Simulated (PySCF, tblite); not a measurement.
# C4H8O: open-shell or spin-flip excitations

Aim: compute the open-shell or spin-flip excitations of C4H8O (`C=C(C)CO`).

Computed with tblite 0.8.0 and PySCF 2.14.0 and routines of our own; the level stands in each step. Atoms count from 0.

## (1) The system as given

13 atoms, charge 0, multiplicity 1; geometry from: force field or distance geometry start.

## (2) Geometry optimisation with GFN2-xTB, one coordinate held

What the job is given:

```
{"job": {"kind": "relax", "xc": "GFN2-xTB", "basis": "xTB"}, "charge": 0, "multiplicity": 1}
C      0.029800     1.597100     0.283500
C     -0.128700     0.307600    -0.044500
C     -1.342100    -0.477600     0.354300
C      0.916600    -0.443300    -0.822300
O      1.459600    -1.477300     0.010900
H     -0.221500     1.972800     1.273600
H      0.384700     2.328500    -0.441800
H     -2.074400     0.152400     0.885500
H     -1.082400    -1.312100     1.008900
H     -1.847400    -0.875400    -0.537100
H      0.474700    -0.910400    -1.707100
H      1.734200     0.193100    -1.139200
H      1.697600    -1.055500     0.857200
```

Started as:

```
OMP_NUM_THREADS=1 python excited_run.py task.json out
```

One launch serves the whole session: the jobs run in the order shown.

What it wrote:

```text
step      E/eV     max force
  0    -452.63371    1.350
  1    -452.65992    1.298
  2    -452.67030    1.301
  3    -452.67922    1.303
  4    -452.68903    1.298
  5    -452.69350    1.285
  6    -452.69522    1.280
  7    -452.69608    1.276
  8    -452.69697    1.271
  9    -452.69760    1.269
 10    -452.69816    1.268
 11    -452.69882    1.269
 12    -452.69981    1.270
 13    -452.70122    1.274
 14    -452.70300    1.277
 15    -452.70496    1.278
 16    -452.70709    1.274
 17    -452.70951    1.268
 18    -452.71213    1.263
 19    -452.71486    1.260
 20    -452.71780    1.259
 21    -452.72120    1.258
 22    -452.72492    1.260
 23    -452.72800    1.265
 24    -452.72991    1.268
 25    -452.73013    1.274
 26    -452.73284    1.267
 27    -452.73433    1.263
 28    -452.73635    1.257
 29    -452.73725    1.254
 30    -452.73836    1.252
 31    -452.73925    1.249
 32    -452.74003    1.246
 33    -452.74063    1.243
 34    -452.74132    1.239
 35    -452.74218    1.237
 36    -452.74305    1.237
 37    -452.74366    1.239
 38    -452.74399    1.241
 39    -452.74416    1.242
 40    -452.74434    1.243
 41    -452.74457    1.243
 42    -452.74475    1.244
 43    -452.74484    1.243
 44    -452.74490    1.243
 45    -452.74497    1.243
 46    -452.74504    1.243
 47    -452.74510    1.244
 48    -452.74516    1.244
 49    -452.74524    1.244
 50    -452.74534    1.243
 51    -452.74545    1.241
 52    -452.74556    1.240
 53    -452.74565    1.239
 54    -452.74576    1.238
 55    -452.74588    1.239
 56    -452.74597    1.240
 57    -452.74601    1.241
 58    -452.74604    1.241
 59    -452.74607    1.242
 60    -452.74611    1.240
 61    -452.74615    1.241
 62    -452.74620    1.239
 63    -452.74624    1.239
 64    -452.74630    1.239
 65    -452.74638    1.238
 66    -452.74651    1.237
 67    -452.74664    1.237
 68    -452.74676    1.238
 69    -452.74687    1.238
 70    -452.74699    1.237
 71    -452.74714    1.238
 72    -452.74725    1.238
 73    -452.74730    1.239
```

One coordinate is held by a constraint (a dihedral, as typed in the start), so the force along it need not vanish.

The steps of the relaxation: (not every step is listed)

```
step  energy from step 0 (eV)  largest force (eV/Å)
   0                   0.0000                1.3498
   1                  -0.0262                1.2976
   2                  -0.0366                1.3012
   3                  -0.0455                1.3027
   4                  -0.0553                1.2982
   5                  -0.0598                1.2853
   6                  -0.0615                1.2799
   7                  -0.0624                1.2760
   8                  -0.0633                1.2714
  14                  -0.0693                1.2767
  20                  -0.0841                1.2587
  26                  -0.0991                1.2673
  32                  -0.1063                1.2462
  38                  -0.1103                1.2406
  44                  -0.1112                1.2425
  50                  -0.1116                1.2432
  56                  -0.1123                1.2396
  62                  -0.1125                1.2395
  68                  -0.1130                1.2376
  69                  -0.1132                1.2376
  70                  -0.1133                1.2371
  71                  -0.1134                1.2380
  72                  -0.1135                1.2378
  73                  -0.1136                1.2386
```

Bond lengths before and after, largest changes first:

```
  bond  before (Å)  after (Å)  change (Å)
 C3–O4       1.435      1.413      -0.022
C3–H11       1.083      1.100      +0.017
 C2–H7       1.102      1.088      -0.015
 C0–H6       1.089      1.078      -0.012
O4–H12       0.975      0.964      -0.011
 C2–H9       1.099      1.090      -0.010
 C0–H5       1.088      1.080      -0.009
 C1–C3       1.504      1.510      +0.006
```

The end geometry stands in the next job.

## (3) Open-shell or spin-flip excitations: collinear spin-flip TDA BHandHLYP/def2-SVPD

What the job is given:

```
{"job": {"kind": "uabs", "xc": "BHandHLYP", "basis": "def2-SVPD", "nstates": 8, "spin_flip": true, "ref_mult": 3}, "charge": 0, "multiplicity": 1}
C      0.071660     1.537616     0.334174
C     -0.157893     0.268025    -0.029670
C     -1.429033    -0.458253     0.276855
C      0.884322    -0.532662    -0.772594
O      1.618172    -1.268438     0.184242
H     -0.202954     1.906443     1.310878
H      0.507734     2.259159    -0.337491
H     -2.007457     0.052903     1.043256
H     -1.261213    -1.491803     0.578450
H     -2.004767    -0.463281    -0.648109
H      0.450572    -1.280008    -1.441433
H      1.553955     0.122498    -1.349062
H      1.978218    -0.652347     0.832681
```

Level: collinear spin-flip TDA BHandHLYP/def2-SVPD, vertical, gas phase, core orbitals frozen in the response.

What it wrote:

```text
coarse grid: 10392 points
cycle   1  E = -231.8916788803  dE =  6.904e-01  |g| = 4.045e-01  |ddm| = 3.713e+00
cycle   2  E = -231.8934069364  dE = -1.728e-03  |g| = 4.539e-01  |ddm| = 1.109e+00
cycle   3  E = -231.9702054035  dE = -7.680e-02  |g| = 4.316e-02  |ddm| = 4.575e-01
cycle   4  E = -231.9717672429  dE = -1.562e-03  |g| = 1.875e-02  |ddm| = 1.802e-01
cycle   5  E = -231.9720924338  dE = -3.252e-04  |g| = 6.750e-03  |ddm| = 6.000e-02
cycle   6  E = -231.9721702905  dE = -7.786e-05  |g| = 2.699e-03  |ddm| = 3.705e-02
cycle   7  E = -231.9721879258  dE = -1.764e-05  |g| = 9.217e-04  |ddm| = 1.822e-02
cycle   8  E = -231.9721894795  dE = -1.554e-06  |g| = 3.359e-04  |ddm| = 4.332e-03
final grid: 99016 points
cycle   9  E = -232.0049991409  dE = -1.902e-05  |g| = 1.484e-03  |ddm| = 5.451e-02
cycle  10  E = -232.0049997875  dE = -6.466e-07  |g| = 1.137e-03  |ddm| = 7.779e-03
cycle  11  E = -232.0050004606  dE = -6.731e-07  |g| = 1.467e-04  |ddm| = 1.979e-03
cycle  12  E = -232.0050004770  dE = -1.639e-08  |g| = 1.042e-04  |ddm| = 5.888e-04
cycle  13  E = -232.0050004832  dE = -6.183e-09  |g| = 2.683e-05  |ddm| = 2.402e-04
cycle  14  E = -232.0050004844  dE = -1.168e-09  |g| = 1.369e-05  |ddm| = 1.689e-04
cycle  15  E = -232.0050004846  dE = -2.549e-10  |g| = 3.349e-06  |ddm| = 8.685e-05
converged SCF energy = -232.0050004846

<S^2> of the reference = 2.0074 (exact 2.0000)

Spin-flip excitations, energies against the reference
state   eV       nm        f      <S^2>   main configurations
  1  -2.4948        -   0.00000   0.021   Ha->Lb 0.95
  2   0.7831    378.2   0.00001   2.015   H-1a->Lb 0.34, Ha->L+2b 0.31, H-2a->Lb 0.12
  3   2.8983    229.9   0.17948   0.160   H-1a->Lb 0.47, Ha->L+2b 0.35
  4   3.5103    206.5   0.05393   1.021   Ha->L+1b 0.90
  5   4.0976    188.1   0.06200   1.008   H-2a->Lb 0.59, H-1a->Lb 0.13
  6   4.4596    178.3   0.06061   1.005   Ha->L+3b 0.76, H-2a->Lb 0.10
  7   4.7215    171.8   0.00034   1.022   Ha->L+5b 0.64, Ha->L+2b 0.14, Ha->L+4b 0.14
  8   4.8873    168.0   0.00387   1.017   Ha->L+4b 0.73, Ha->L+5b 0.15
```

Run time: 27 s. Hardware: 1 thread of Arm Neoverse N1, shared host; peak memory 0.55 GiB.

The ⟨S²⟩ below is that of the reference state, of multiplicity 3.

From this job:

```
               quantity      value
low spin less high spin  -3.278 eV
                   ⟨S²⟩      2.007
```

Löwdin spin populations of the reference state:

C0 0.81; C1 0.76; C2 0.08; C3 0.05; O4 0.07; H5 0.08; H6 0.08; H7 0.00; H8 0.02; H9 0.04; H10 0.01; H11 0.01; H12 0.01

With diffuse functions Löwdin's scheme smears the spin, so small populations can have the wrong sign.

Orbitals, density, ELF and potential are computed afterwards from the orbital file.

ELF in a plane through or near 4 of the atoms.

Ten even steps from '0' (0.00) to '9' (0.93):
```
0000000000000000000000000000
0000000000000000000000000000
0000000000000000000000000000
0000000000000000000000000000
0000000000000000111000000000
0000000000000003653100000000
0000000000132006886310000000
0000001112453005776521000000
0000001145335437593576310000
0000000145249849934899740000
0000000155568173644799730000
0000000122114888610123200000
0000000000036512652000000000
0000000000268543886200000000
0000000001268876775210000000
0000000000135532332100000000
0000000000000000000000000000
0000000000000000000000000000
0000000000000000000000000000
0000000000000000000000000000
```
The map spans 9.6 Å across and 9.6 Å up, centred on the molecule. Atoms in the plane (x, y in Å): C0 (0.3, -1.5), C1 (0.2, -0.2), C2 (1.4, 0.7), C3 (-1.1, 0.5).

On the surface of density 0.002 e/bohr³ the electrostatic potential runs from -1.68 V near O4 to 1.94 V near H12.

The spin density lies nearest to C1 38 %, C0 35 %, H6 7 %, H5 6 %.

## (4) What came out

| quantity | value |
| --- | --- |
| low spin less high spin (step 3, collinear spin-flip TDA BHandHLYP/def2-SVPD) | -3.278 eV |
| surface potential | -1.68 V near O4 to 1.94 V near H12 |

In words: The values above hold for this geometry and these levels alone.
